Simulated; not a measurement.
## Molecular dynamics, step by step

CH$_{4}$N$_{2}$S (SMILES CS.N#N), singlet, SPW92/def2-SVP. Settings (timestep in fs, temperature in K; T counts 18 degrees of freedom):

```yaml
hamiltonian: {xc: lda}
md: {n_steps: 30, timestep: 0.5, temperature: 500, ensemble: nve, seed: 534, initial_velocities: maxwell_boltzmann}
```

Start (the SMILES describes the start alone):

C1  (-0.516, 0.464, -0.986)
S2  (0.053, -1.247, -0.889)
H3  (-0.246, 1.024, -0.091)
H4  (-1.603, 0.419, -1.055)
H5  (-0.132, 0.962, -1.875)
H6  (1.366, -0.982, -0.818)
N7  (0.539, 0.084, 2.492)
N8  (0.539, -0.724, 3.223)
(Å)

| step | time (fs) | potential energy less the start (meV) | kinetic energy (meV) | T (K) |
| --- | --- | --- | --- | --- |
| 0 | 0.00 | 0.0 | 387.8 | 500 |
| 2 | 1.00 | 88.1 | 301.3 | 389 |
| 4 | 2.00 | 150.1 | 240.6 | 310 |
| 6 | 3.00 | 115.4 | 274.0 | 353 |
| 8 | 4.00 | 56.8 | 330.9 | 427 |
| 10 | 5.00 | 71.1 | 316.9 | 409 |
| 12 | 6.00 | 151.9 | 237.4 | 306 |
| 14 | 7.00 | 229.6 | 160.6 | 207 |
| 16 | 8.00 | 246.4 | 144.0 | 186 |
| 18 | 9.00 | 190.8 | 198.9 | 257 |
| 20 | 10.00 | 103.2 | 285.2 | 368 |
| 22 | 11.00 | 55.5 | 332.2 | 428 |
| 24 | 12.00 | 87.0 | 301.5 | 389 |
| 26 | 13.00 | 140.2 | 249.9 | 322 |
| 28 | 14.00 | 130.8 | 258.8 | 334 |
| 30 | 15.00 | 86.8 | 301.5 | 389 |

Step 2, positions (Å) and forces (eV/Å):

| atom | x | y | z | Fx | Fy | Fz |
| --- | --- | --- | --- | --- | --- | --- |
| C1 | -0.518 | 0.464 | -0.980 | 1.748 | -0.562 | 0.708 |
| S2 | 0.054 | -1.247 | -0.891 | -0.746 | -0.311 | 0.109 |
| H3 | -0.260 | 1.030 | -0.072 | 0.178 | 0.198 | 0.218 |
| H4 | -1.568 | 0.433 | -1.045 | -2.147 | -0.191 | -0.137 |
| H5 | -0.146 | 0.939 | -1.873 | 0.405 | 0.627 | -0.793 |
| H6 | 1.373 | -1.019 | -0.838 | 0.588 | 0.257 | 0.016 |
| N7 | 0.541 | 0.087 | 2.497 | -0.008 | 2.909 | -2.736 |
| N8 | 0.535 | -0.722 | 3.216 | -0.017 | -2.928 | 2.614 |

Step 24, positions (Å) and forces (eV/Å):

```
atom       x       y       z      Fx      Fy      Fz
  C1  -0.510   0.458  -0.906   1.800  -0.408   0.410
  S2   0.058  -1.260  -0.909  -0.774  -0.349   0.336
  H3  -0.253   1.065  -0.019   0.188  -0.117   0.262
  H4  -1.562   0.379  -0.966  -1.986  -0.191  -0.019
  H5  -0.191   0.966  -1.803   0.368   0.580  -0.836
  H6   1.394  -1.173  -1.056   0.428   0.500  -0.041
  N7   0.561   0.149   2.517  -0.050  -0.348   0.132
  N8   0.499  -0.740   3.176   0.026   0.332  -0.245
```

Step 28, positions (Å) and forces (eV/Å):

| atom | x | y | z | Fx | Fy | Fz |
| --- | --- | --- | --- | --- | --- | --- |
| C1 | -0.509 | 0.456 | -0.897 | 2.578 | 0.089 | 0.639 |
| S2 | 0.058 | -1.264 | -0.912 | -0.760 | -0.187 | 0.280 |
| H3 | -0.213 | 1.068 | -0.003 | -0.147 | -0.486 | -0.071 |
| H4 | -1.546 | 0.337 | -0.947 | -2.473 | -0.022 | 0.015 |
| H5 | -0.186 | 1.014 | -1.775 | 0.171 | 0.229 | -0.678 |
| H6 | 1.378 | -1.140 | -1.096 | 0.653 | 0.390 | -0.073 |
| N7 | 0.564 | 0.149 | 2.528 | 0.183 | 2.551 | -1.951 |
| N8 | 0.493 | -0.732 | 3.160 | -0.206 | -2.564 | 1.839 |

Last step (30):

```tsv
atom	x (Å)	y (Å)	z (Å)
C1	-0.5054	0.4547	-0.8921
S2	0.0574	-1.2666	-0.9124
H3	-0.1949	1.0637	0.0048
H4	-1.5750	0.3145	-0.9370
H5	-0.1799	1.0428	-1.7715
H6	1.3787	-1.1183	-1.1164
N7	0.5654	0.1511	2.5320
N8	0.4895	-0.7296	3.1541
```

The run took about 18 s on 4 CPU threads of an Intel Xeon Platinum 8259CL (shared host).
